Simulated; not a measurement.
Geometry (Å), basis def2-TZVP:
```xyz
7

C     -0.89003    -0.00504     0.00659
O     -0.81527    -1.01562     0.64009
O      0.16869     0.71691    -0.45026
H     -1.81181     0.49695    -0.30469
C      1.42724     0.27544    -0.17824
H      1.55399    -0.63019     0.38924
H      2.20727     0.90049    -0.57324
```

Output of a run of the program:

```
WARN dft: RAYON_NUM_THREADS=4 ignored (pool sized by the plan → 4); use --threads N
Functional definition: PBE0
integrals: 0.04 GiB planned
794 factors; their error is unknown
mean field: 0.61 GiB planned
mean field evaluation 1: about -6206.5901 eV, gradient 3.4e1 eV
mean field evaluation 2: about -6201.4290 eV, gradient 5.2e1 eV
mean field evaluation 4: about -6210.6465 eV, gradient 3.5e0 eV
mean field evaluation 8: about -6210.6979 eV, gradient 3.1e-1 eV
mean field evaluation 16: about -6210.6982 eV, gradient 1.3e-4 eV
mean field -6210.69821688 eV, -228.2389497080 hartree, gradient 5.8e-5 eV, S^2 0.755284; 0 other end points of the search recorded, 0 dependent functions left out
reference -6210.69824080 eV, -228.2389505869 hartree; 16, 15 occupied and 126, 127 virtual orbitals, 794 factors
Total energy: -6210.69824080 eV, -228.2389505869 hartree
```

Task: Write an input that produces this run.

Result: Several could match; the one computed here: 
Input:
```yaml
crystal:
  periodic: [false, false, false]
  atoms:
    - {symbol: C, position_ang: [-0.89003452, -0.00503940, 0.00658504]}
    - {symbol: O, position_ang: [-0.81527396, -1.01562247, 0.64008523]}
    - {symbol: O, position_ang: [0.16868768, 0.71691379, -0.45026202]}
    - {symbol: H, position_ang: [-1.81180777, 0.49694744, -0.30468965]}
    - {symbol: C, position_ang: [1.42724168, 0.27544195, -0.17823519]}
    - {symbol: H, position_ang: [1.55398746, -0.63018598, 0.38924230]}
    - {symbol: H, position_ang: [2.20726758, 0.90049269, -0.57323748]}
basis:
  gaussian:
    orbitals: def2-TZVP
hamiltonian:
  xc: {name: PBE0}
magnetization: {spin_polarized: true, initial_magnetization: 1}
```
